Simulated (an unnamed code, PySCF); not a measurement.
Species: B$_{2}$H$_{3}$ (charge 0, doublet). It need not be the lowest isomer of its formula. 
Geometry from a B3LYP-D3(BJ)/def2-TZVP (unnamed code) optimisation:
SMILES: [BH]B
```xyz
5

B     -0.2379     0.0034     0.8100
B      0.2019    -0.0029    -0.6875
H     -0.5693     0.0082     1.9388
H      0.3386     1.0200    -1.2906
H      0.4106    -1.0309    -1.2607
```
Charge 0, spin multiplicity 2.


Wanted: enthalpy of formation at 298 K (from the atomisation energy, B3LYP-D3(BJ)/def2-TZVP harmonic zero-point and thermal terms from PySCF, and the atoms' enthalpies of formation in the G2/97 table, which holds older values for B and Si; no spin-orbit terms, and no core term in the frozen-core levels), in kcal/mol. Valence correlation only, unless marked. Open shells are spin-unrestricted. No spin-orbit coupling. No relativistic terms. The coupled-cluster limit lacks core correlation, which all-electron functionals hold. CBS marks a two-point X^-3 extrapolation of the correlation energy; Hartree-Fock from the larger set.

```csv
level,program,enthalpy of formation at 298 K (kcal/mol),minus last row
HF/def2-SVP,unnamed code,144.3,57.1
HF/cc-pVQZ,unnamed code,148.1,60.9
BP86-D4/def2-TZVPD,PySCF + dftd4,68.8,-18.4
r2SCAN/def2-TZVPD,unnamed code,72.7,-14.5
SCS-MP2/def2-TZVPP,unnamed code,90.4,3.2
SCS-MP2/def2-QZVPP,unnamed code,86.3,-0.9
CCSD/cc-pVTZ,unnamed code,96.6,9.4
"CCSD/CBS(def2-TZVPP,def2-QZVPP)",unnamed code,90.2,3.0
"CCSD(T)/CBS(def2-TZVPP,def2-QZVPP)",unnamed code,87.2,0.0
"CCSD(T)/CBS(def2-TZVPPD,def2-QZVPPD)",unnamed code,87.2,0.0
```
